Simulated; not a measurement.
Nudged elastic band run: BClFH3

The input (input.yaml):

```yaml
crystal:
  periodic: [false, false, false]
  atoms:
    - { symbol: B, position_ang: [0.017474, -0.487417, -0.039458] }
    - { symbol: F, position_ang: [0.033912, -0.886132, 1.223167] }
    - { symbol: Cl, position_ang: [1.515947, -0.518226, -0.943641] }
    - { symbol: H, position_ang: [-1.005086, -0.126082, -0.552165] }
    - { symbol: H, position_ang: [0.389021, 2.396117, 0.786457] }
    - { symbol: H, position_ang: [0.197232, 2.08534, 1.454842] }
basis:
  gaussian: { orbitals: cc-pVDZ }
hamiltonian:
  xc: pbe0
  dispersion: d4
neb:
  order_check: false
  images: 9
  f_tol: 0.03
  max_iterations: 60
  final_atoms:
    - { symbol: B, position_ang: [-0.06401909, 0.59180429, -0.24383229] }
    - { symbol: F, position_ang: [-0.06102187, 0.3438397, 1.69876133] }
    - { symbol: Cl, position_ang: [1.58892482, -0.09060543, -0.50646809] }
    - { symbol: H, position_ang: [-0.97713664, -0.14538536, -0.49229024] }
    - { symbol: H, position_ang: [-0.13913114, 1.78902563, -0.24558617] }
    - { symbol: H, position_ang: [0.80088393, -0.02507884, 1.71861746] }
  initial_path:
    images:
      - { positions_ang: [[0.017474, -0.487417, -0.039458], [0.033912, -0.886132, 1.223167], [1.515947, -0.518226, -0.943641], [-1.005086, -0.126082, -0.552165], [0.389021, 2.396117, 0.786457], [0.197232, 2.08534, 1.454842]] }
      - { positions_ang: [[0.01251814, -0.39095233, -0.02933213], [0.02490749, -0.70048459, 1.31463358], [1.53381721, -0.4271692, -0.93769103], [-1.01131831, -0.101209, -0.55903379], [0.37850875, 2.19268195, 0.71772793], [0.21006671, 1.89073317, 1.42289743]] }
      - { positions_ang: [[0.00756228, -0.29448766, -0.01920626], [0.01590298, -0.51483719, 1.40610016], [1.55168742, -0.33611239, -0.93174106], [-1.01755061, -0.07633601, -0.56590257], [0.3679965, 1.9892469, 0.64899886], [0.22290142, 1.69612635, 1.39095287]] }
      - { positions_ang: [[0.00260643, -0.19802299, -0.00908039], [0.00689847, -0.32918978, 1.49756674], [1.56955763, -0.24505559, -0.92579109], [-1.02378292, -0.05146301, -0.57277136], [0.35748425, 1.78581185, 0.58026979], [0.23573614, 1.50151952, 1.3590083]] }
      - { positions_ang: [[-0.00234943, -0.10155831, 0.00104548], [-0.00210604, -0.14354237, 1.58903332], [1.58742785, -0.15399879, -0.91984112], [-1.03001522, -0.02659001, -0.57964014], [0.346972, 1.5823768, 0.51154073], [0.24857085, 1.30691269, 1.32706373]] }
      - { positions_ang: [[-0.00730529, -0.00509364, 0.01117136], [-0.01111055, 0.04210503, 1.68049991], [1.60529806, -0.06294199, -0.91389116], [-1.03624753, -0.00171702, -0.58650893], [0.33645975, 1.37894175, 0.44281166], [0.26140556, 1.11230586, 1.29511917]] }
      - { positions_ang: [[-0.01864805, 0.11428594, -0.03982937], [-0.02109282, 0.10245197, 1.68415219], [1.60202341, -0.06847467, -0.83240654], [-1.02442535, -0.03045069, -0.56766519], [0.24134157, 1.46095853, 0.30513209], [0.36930123, 0.88482892, 1.37981883]] }
      - { positions_ang: [[-0.02999081, 0.23366553, -0.0908301], [-0.03107508, 0.1627989, 1.68780447], [1.59874876, -0.07400736, -0.75092193], [-1.01260317, -0.05918435, -0.54882146], [0.1462234, 1.5429753, 0.16745253], [0.47719691, 0.65735198, 1.46451848]] }
      - { positions_ang: [[-0.04133357, 0.35304512, -0.14183083], [-0.04105734, 0.22314584, 1.69145676], [1.59547411, -0.07954005, -0.66943732], [-1.000781, -0.08791802, -0.52997772], [0.05110522, 1.62499208, 0.02977296], [0.58509258, 0.42987504, 1.54921814]] }
      - { positions_ang: [[-0.05267633, 0.4724247, -0.19283156], [-0.05103961, 0.28349277, 1.69510904], [1.59219946, -0.08507274, -0.58795271], [-0.98895882, -0.11665169, -0.51113398], [-0.04401296, 1.70700886, -0.1079066], [0.69298826, 0.2023981, 1.6339178]] }
      - { positions_ang: [[-0.06401909, 0.59180429, -0.24383229], [-0.06102187, 0.3438397, 1.69876133], [1.58892482, -0.09060543, -0.50646809], [-0.97713664, -0.14538536, -0.49229024], [-0.13913114, 1.78902563, -0.24558617], [0.80088393, -0.02507884, 1.71861746]] }
```

Command:

```bash
$ dft run input.yaml --threads 1 --pin off --max-ram 2048MiB --backend cpu --events-out ev --progress --plain --runs-dir out
```

Output, in part (warnings, iteration lines, the closing report on the highest movable image, with atoms numbered from 0):

```
NEB end point (image 0): max|allowed force component| = 4.608e-3 eV/Å (the criterion of neb.relax_end_points is 1.000e-2)
NEB end point (image 10): max|allowed force component| = 5.477e-3 eV/Å (the criterion of neb.relax_end_points is 1.000e-2)
NEB iter   1: max|band force component| = 3.802e1 eV/Å  barrier→ = 5.6367 eV  barrier← = 4.5275 eV  Δτ_max = 0.1999 Å  (262 SCF iters)
NEB iter   2: max|band force component| = 2.278e0 eV/Å  barrier→ = 1.8464 eV  barrier← = 0.7372 eV  Δτ_max = 0.2000 Å  (301 SCF iters)
NEB iter   3: max|band force component| = 6.176e0 eV/Å  barrier→ = 1.5733 eV  barrier← = 0.4641 eV  Δτ_max = 0.0993 Å  (261 SCF iters)
NEB iter   4: max|band force component| = 7.902e-1 eV/Å  barrier→ = 1.5845 eV  barrier← = 0.4753 eV  Δτ_max = 0.1837 Å  (258 SCF iters)
NEB iter   5: max|band force component| = 1.291e0 eV/Å  barrier→ = 1.8861 eV  barrier← = 0.7769 eV  Δτ_max = 0.0861 Å  (257 SCF iters)
NEB iter   6: max|band force component| = 1.282e0 eV/Å  barrier→ = 1.7862 eV  barrier← = 0.6770 eV  Δτ_max = 0.0858 Å  (260 SCF iters)
NEB iter   7: max|band force component| = 5.571e-1 eV/Å  barrier→ = 1.6814 eV  barrier← = 0.5722 eV  Δτ_max = 0.0342 Å  (261 SCF iters)
NEB iter   8: max|band force component| = 6.188e-1 eV/Å  barrier→ = 1.6637 eV  barrier← = 0.5545 eV  CI = image 5  Δτ_max = 0.0689 Å  (264 SCF iters)
NEB iter   9: max|band force component| = 2.444e-1 eV/Å  barrier→ = 1.7195 eV  barrier← = 0.6103 eV  CI = image 5  Δτ_max = 0.0955 Å  (257 SCF iters)
NEB iter  10: max|band force component| = 1.556e0 eV/Å  barrier→ = 1.7153 eV  barrier← = 0.6061 eV  CI = image 5  Δτ_max = 0.0493 Å  (244 SCF iters)
NEB iter  11: max|band force component| = 5.190e-1 eV/Å  barrier→ = 1.7143 eV  barrier← = 0.6051 eV  CI = image 5  Δτ_max = 0.0955 Å  (225 SCF iters)
NEB iter  12: max|band force component| = 2.556e-1 eV/Å  barrier→ = 1.7140 eV  barrier← = 0.6048 eV  CI = image 5  Δτ_max = 0.0677 Å  (222 SCF iters)
NEB iter  13: max|band force component| = 3.546e-1 eV/Å  barrier→ = 1.7140 eV  barrier← = 0.6048 eV  CI = image 5  Δτ_max = 0.0346 Å  (202 SCF iters)
NEB iter  14: max|band force component| = 5.264e-2 eV/Å  barrier→ = 1.7140 eV  barrier← = 0.6048 eV  CI = image 5  Δτ_max = 0.0684 Å  (184 SCF iters)
NEB iter  15: max|band force component| = 7.231e-1 eV/Å  barrier→ = 1.7140 eV  barrier← = 0.6048 eV  CI = image 5  Δτ_max = 0.0339 Å  (183 SCF iters)
NEB iter  16: max|band force component| = 3.261e-1 eV/Å  barrier→ = 1.7140 eV  barrier← = 0.6048 eV  CI = image 5  Δτ_max = 0.0328 Å  (181 SCF iters)
NEB iter  17: max|band force component| = 4.994e-1 eV/Å  barrier→ = 1.7140 eV  barrier← = 0.6048 eV  CI = image 5  Δτ_max = 0.0165 Å  (173 SCF iters)
NEB iter  18: max|band force component| = 1.247e-1 eV/Å  barrier→ = 1.7140 eV  barrier← = 0.6048 eV  CI = image 5  Δτ_max = 0.0330 Å  (171 SCF iters)
NEB iter  19: max|band force component| = 2.162e-1 eV/Å  barrier→ = 1.7140 eV  barrier← = 0.6048 eV  CI = image 5  Δτ_max = 0.0165 Å  (169 SCF iters)
NEB iter  20: max|band force component| = 1.784e-1 eV/Å  barrier→ = 1.7140 eV  barrier← = 0.6048 eV  CI = image 5  Δτ_max = 0.0165 Å  (158 SCF iters)
NEB iter  21: max|band force component| = 1.637e-1 eV/Å  barrier→ = 1.7140 eV  barrier← = 0.6048 eV  CI = image 5  Δτ_max = 0.0083 Å  (160 SCF iters)
NEB iter  22: max|band force component| = 1.141e-1 eV/Å  barrier→ = 1.7140 eV  barrier← = 0.6048 eV  CI = image 5  Δτ_max = 0.0041 Å  (169 SCF iters)
NEB iter  23: max|band force component| = 4.915e-2 eV/Å  barrier→ = 1.7140 eV  barrier← = 0.6048 eV  CI = image 5  Δτ_max = 0.0083 Å  (153 SCF iters)
NEB iter  24: max|band force component| = 1.145e-1 eV/Å  barrier→ = 1.7140 eV  barrier← = 0.6048 eV  CI = image 5  Δτ_max = 0.0041 Å  (157 SCF iters)
NEB iter  25: max|band force component| = 4.280e-2 eV/Å  barrier→ = 1.7140 eV  barrier← = 0.6048 eV  CI = image 5  Δτ_max = 0.0083 Å  (143 SCF iters)
NEB iter  26: max|band force component| = 7.141e-2 eV/Å  barrier→ = 1.7140 eV  barrier← = 0.6048 eV  CI = image 5  Δτ_max = 0.0041 Å  (149 SCF iters)
NEB iter  27: max|band force component| = 6.522e-2 eV/Å  barrier→ = 1.7140 eV  barrier← = 0.6048 eV  CI = image 5  Δτ_max = 0.0021 Å  (147 SCF iters)
NEB iter  28: max|band force component| = 3.601e-2 eV/Å  barrier→ = 1.7140 eV  barrier← = 0.6048 eV  CI = image 5  Δτ_max = 0.0041 Å  (138 SCF iters)
NEB iter  29: max|band force component| = 3.683e-2 eV/Å  barrier→ = 1.7140 eV  barrier← = 0.6048 eV  CI = image 5  Δτ_max = 0.0021 Å  (144 SCF iters)
NEB iter  30: max|band force component| = 8.634e-3 eV/Å  barrier→ = 1.7140 eV  barrier← = 0.6048 eV  CI = image 5  Δτ_max = 0.0000 Å  (372 SCF iters)
Total energy: -15957.08260408 eV, -586.4119696007 hartree
Atom 0 at     0.091530     0.274350     0.001686 Å, force     0.000002    -0.000001     0.000002 eV/Å
Atom 1 at     0.104042    -0.121447     1.580814 Å, force    -0.000001     0.000000    -0.000000 eV/Å
Atom 2 at     1.571826    -0.262072    -0.809022 Å, force    -0.000000     0.000000    -0.000001 eV/Å
Atom 3 at    -0.983861     0.037875    -0.468171 Å, force     0.000000     0.000001     0.000000 eV/Å
Atom 4 at     0.188729     1.546780     0.359765 Å, force     0.000000     0.000001    -0.000000 eV/Å
Atom 5 at     0.176232     0.988113     1.264129 Å, force    -0.000001    -0.000001    -0.000000 eV/Å
Dipole moment:    -0.153514     0.334751     0.172649 e Å
```

The forces met the threshold. A vibrational analysis at the climbing image gives one clearly imaginary mode, 1138i cm⁻¹: a first-order saddle point. The orbitals stay closed-shell, which can raise the energy where a bond breaks towards radicals; this wasn't checked here.

Final band (atoms are numbered from 1 in the order of the input):

```
image  path coordinate (Å)  energy (eV)  B1–F2 (Å)  H5–H6 (Å)  B1–H5 (Å)
    0                 0.00         0.00       1.32       0.76       3.02
    1                 0.41         0.01       1.33       0.76       2.66
    2                 0.83         0.09       1.33       0.76       2.29
    3                 1.24         0.32       1.34       0.77       1.91
    4                 1.66         0.96       1.42       0.82       1.54
    5                 2.07         1.71       1.63       1.06       1.33
    6                 2.54         1.32       1.95       1.54       1.23
    7                 3.01         1.19       2.07       2.11       1.21
    8                 3.47         1.17       2.07       2.47       1.20
    9                 3.94         1.14       2.03       2.70       1.20
   10                 4.41         1.11       1.96       2.83       1.20
```

Time of the run: 7.4 min on 1 thread of Arm Neoverse V1, on a shared host, peak memory 0.12 GiB.
